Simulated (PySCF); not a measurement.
Molecule: `InChI=1S/C4H11N/c1-4(2,3)5/h5H2,1-3H3/p+1`.

Geometry (Å), atoms numbered from 1 in this order:
```xyz
17

C    -0.169   -0.889   -1.239
C    -0.039    0.013   -0.023
C     0.135    1.471   -0.413
C    -1.183   -0.181    0.958
N     1.240   -0.406    0.704
H    -1.067   -0.631   -1.791
H    -0.250   -1.935   -0.953
H     0.675   -0.771   -1.914
H     0.273    2.103    0.461
H    -0.754    1.820   -0.929
H     0.978    1.605   -1.086
H    -2.120    0.102    0.488
H    -1.273   -1.221    1.265
H    -1.059    0.440    1.841
H     1.177   -1.390    0.994
H     2.052   -0.294    0.085
H     1.378    0.177    1.540
```

Total charge +1.

Frames of a GFN2-xTB Langevin trajectory at 400 K; GIAO PBE0/pcSseg-1 shieldings in PySCF, gas phase, non-relativistic; equivalent atoms averaged within each frame.

δ = σ(ref) − σ, references computed at the same level: TMS for 13C (186.93 ppm) and 1H (31.72 ppm); 15N (267.73 ppm) against NH3. The references are static minima.

Q: How do the shifts (ppm) fluctuate along the trajectory?

A: 
```csv
time (fs),C2,C1/C3/C4,N5,H15/H16/H17,H6/H7/H8/H9/H10/H11/H12/H13/H14
250,60.0,30.2,100.4,5.23,1.99
425,77.8,29.9,107.0,4.63,1.92
625,67.8,32.4,94.4,4.26,2.32
800,62.1,34.5,93.2,3.92,2.61
1000,76.0,30.6,85.4,3.90,2.12
mean of frames,68.7,31.5,96.1,4.39,2.19
standard deviation,8.0,1.9,8.1,0.56,0.28
```

5 frames give an uncertainty of the mean of about the standard deviation over 2.2 at best, since frames this close in time may not be independent; classical motion lacks zero-point vibration, and the reference would need the same averaging.

Timing: 5 timed runs behind this (PBE0/pcSseg-1 NMR shielding; inputs of 17 atoms) took 12 to 16 s of wall time each (median 12 s), on one thread of Intel Xeon Platinum 8375C. The hosts were shared with other jobs, which can slow a run.
